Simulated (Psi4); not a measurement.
# B3LYP/6-31G(d) (spherical functions) run of C2HF3 (trifluoroethylene)

What is the vertical ionisation energy of C2HF3 (trifluoroethylene) at B3LYP/6-31G* (spherical functions)? 

Program for the calculation: Psi4 1.11.

1 further run of the same task is left out (set aside as unsound or not needed).

### 1 The structure to begin with

The species is C2HF3 (6 atoms), meant as a singlet with charge 0. As SMILES, `FC=C(F)F`. Geometry: relaxed at PBE0-D4/def2-TZVP.

Bond lengths: F1–C2 1.332 Å, C2–C3 1.320 Å, C3–F4 1.308 Å, C3–F5 1.312 Å, C2–H6 1.080 Å. Angles: F1–C2–C3 120.8°, C2–C3–F4 125.2°, C2–C3–F5 122.9°, F4–C3–F5 111.9°, F1–C2–H6 116.4°, C3–C2–H6 122.8°.

### 2 Energy and forces at B3LYP/6-31G(d) (spherical functions)

The input, input.dat:

```
memory 1600 MB

molecule molecule1 {
  0 1
  F     -0.886000    -0.775600     1.311900
  C     -0.353300     0.181600     0.553600
  C      0.342700    -0.121300    -0.526600
  F      0.577800    -1.334100    -0.955300
  F      0.885500     0.787000    -1.303100
  H     -0.524600     1.198400     0.873400
  symmetry c1
}

set reference rks
set puream true
set e_convergence 1e-09
set d_convergence 1e-08
set scf_type pk
set dft_radial_points 99
set dft_spherical_points 590

gradient("b3lyp/6-31G*")
```

Started as:

```bash
$ psi4 -n 1 input.dat output.dat
```

output.dat:

```text
[...]
  Running in c1 symmetry.
[...]
  Nuclear repulsion =  173.973934715587177
[...]
  Multiplicity = 1
[...]
  Nalpha       = 20
  Nbeta        = 20
[...]
    Number of basis functions: 72
[...]
   @RKS iter   1:  -376.18653568984189   -1.54472e-01   6.11773e-03 ADIIS/DIIS
[...]
   @RKS iter  12:  -376.26837180474610   -1.53477e-12   2.07968e-09 DIIS
[...]
    Orbital Energies [Eh]
    ---------------------
    Doubly Occupied:
       1A    -24.741182     2A    -24.740434     3A    -24.711478
       4A    -10.355806     5A    -10.271090     6A     -1.299148
       7A     -1.240668     8A     -1.230244     9A     -0.789501
      10A     -0.647008    11A     -0.591691    12A     -0.572292
      13A     -0.533558    14A     -0.515190    15A     -0.459325
      16A     -0.457557    17A     -0.449901    18A     -0.430261
      19A     -0.389000    20A     -0.250947
[...]
  @RKS Final Energy:  -376.26837180474610
   => Energetics <=
    Nuclear Repulsion Energy =            173.9739347155871769
    One-Electron Energy =                -866.3964067113055307
    Two-Electron Energy =                 350.6318289002002757
    DFT Exchange-Correlation Energy =     -34.4777287092280531
    Empirical Dispersion Energy =           0.0000000000000000
    VV10 Nonlocal Energy =                  0.0000000000000000
    Total Energy =                       -376.2683718047460957
[...]
 Multipole Moments:
 ------------------------------------------------------------------------------------
     Multipole            Electronic (a.u.)      Nuclear  (a.u.)        Total (a.u.)
 ------------------------------------------------------------------------------------
 L = 1.  Multiply by 2.5417464519 to convert [e a0] to [Debye]
 Dipole X            :          0.7795701           -0.7984015           -0.0188314
 Dipole Y            :         -1.4028307            1.8358430            0.4330123
 Dipole Z            :         -1.2708812            1.3244476            0.0535665
 Magnitude           :                                                    0.4367192
[...]
  -Total Gradient:
     Atom            X                  Y                   Z
    ------   -----------------  -----------------  -----------------
       1        0.004963188629     0.008127574547    -0.007112391397
       2        0.000193446210    -0.008248188268    -0.000752617091
       3        0.001813968485    -0.001898424307    -0.002888223009
       4       -0.001910088705     0.014370346715     0.003741593456
       5       -0.005416849375    -0.010771377614     0.007655596763
       6        0.000352243003    -0.001580984028    -0.000637785792
[...]
```

Wall time 15 s (1 thread of AMD EPYC 7R13 (Zen 3), shared host); peak memory 0.85 GiB.

### 3 The doublet cation: the energy at UB3LYP/6-31G(d) (spherical functions)

The input, c2hf3.xyz:

```xyz
6
C2HF3
F     -0.886000    -0.775600     1.311900
C     -0.353300     0.181600     0.553600
C      0.342700    -0.121300    -0.526600
F      0.577800    -1.334100    -0.955300
F      0.885500     0.787000    -1.303100
H     -0.524600     1.198400     0.873400
```

The input, calc.py:

```python
import psi4

psi4.set_memory(1600000000)
psi4.set_num_threads(1)
psi4.set_output_file('output.dat', False)

with open('c2hf3.xyz') as f:
    atoms = ''.join(f.readlines()[2:])
geom = psi4.geometry('1 2\n' + atoms + 'symmetry c1')

psi4.set_options({
    'basis': '6-31G*',
    'reference': 'uks',
    'puream': True,
    'e_convergence': 1e-09,
    'd_convergence': 1e-08,
    'scf_type': 'pk',
    'dft_radial_points': 99,
    'dft_spherical_points': 590,
    'maxiter': 200,
})

e, wfn = psi4.energy("B3LYP", molecule=geom, return_wfn=True)
print(f'B3LYP energy: {e:.10f} Eh')
```

Started as:

```bash
$ python calc.py
```

output.dat:

```text
[...]
  Running in c1 symmetry.
[...]
  Nuclear repulsion =  173.973934715587177
[...]
  Multiplicity = 2
[...]
  Nalpha       = 20
  Nbeta        = 19
[...]
    Number of basis functions: 72
[...]
   @UKS iter   1:  -375.87111640277703    1.60947e-01   4.14238e-03 ADIIS/DIIS
[...]
   @UKS iter  13:  -375.90394861426563   -2.33058e-12   5.51194e-09 DIIS
[...]
   @S^2 Observed:                7.514450015E-01
[...]
    Orbital Energies [Eh]
    ---------------------
    Alpha Occupied:
       1A    -25.049521     2A    -25.047339     3A    -25.039351
       4A    -10.711013     5A    -10.626977     6A     -1.599364
       7A     -1.547904     8A     -1.535621     9A     -1.137827
      10A     -0.942344    11A     -0.889736    12A     -0.879787
      13A     -0.843811    14A     -0.815923    15A     -0.775919
      16A     -0.749453    17A     -0.744435    18A     -0.716092
      19A     -0.693107    20A     -0.590668
    Alpha Virtual:
      21A     -0.302915    22A     -0.229024    23A     -0.149202
      24A     -0.115996    25A      0.036440    26A      0.083639
[...]
  @UKS Final Energy:  -375.90394861426563
   => Energetics <=
    Nuclear Repulsion Energy =            173.9739347155871769
    One-Electron Energy =                -854.2016126819562487
    Two-Electron Energy =                 338.4333414602024277
    DFT Exchange-Correlation Energy =     -34.1096121080989079
    Empirical Dispersion Energy =           0.0000000000000000
    VV10 Nonlocal Energy =                  0.0000000000000000
    Total Energy =                       -375.9039486142656301
[...]
 Multipole Moments:
 ------------------------------------------------------------------------------------
     Multipole            Electronic (a.u.)      Nuclear  (a.u.)        Total (a.u.)
 ------------------------------------------------------------------------------------
 L = 1.  Multiply by 2.5417464519 to convert [e a0] to [Debye]
 Dipole X            :          0.5220651           -0.7984015           -0.2763364
 Dipole Y            :         -0.9881801            1.8358430            0.8476629
 Dipole Z            :         -0.8538466            1.3244476            0.4706010
 Magnitude           :                                                    1.0081466
[...]
```

On the terminal:

```text
B3LYP energy: -375.9039486143 Eh
```

Run time: 18 s. Hardware: 1 thread of AMD EPYC 7R13 (Zen 3), shared host; peak memory 0.86 GiB.

### 4 Outcome

Level: B3LYP/6-31G* (spherical functions).

| quantity | value |
| --- | --- |
| singlet C2HF3: total energy | -376.26837 Eh |
| singlet C2HF3: dipole moment | 1.11 D |
| singlet C2HF3: HOMO energy | -6.83 eV |
| singlet C2HF3: LUMO energy | 0.90 eV |
| singlet C2HF3: HOMO–LUMO gap | 7.72 eV |
| singlet C2HF3: largest force on an atom | 0.770 eV/Å |
| doublet cation: total energy | -375.90395 Eh |
| doublet cation: HOMO energy (highest over α and β) | -16.07 eV |
| doublet cation: LUMO energy (lowest over α and β) | -12.99 eV |
| doublet cation: ⟨S²⟩ | 0.751 |
| vertical ionisation energy (to the doublet cation) | 9.916 eV |

The vertical ionisation energy comes to 9.92 eV (957 kJ/mol). The largest force (singlet C2HF3) is 0.77 eV/Å: the shape isn't a stationary point for this species at this level. −ε(HOMO) before ionisation, 6.83 eV, is 3.09 eV below this ionisation energy.
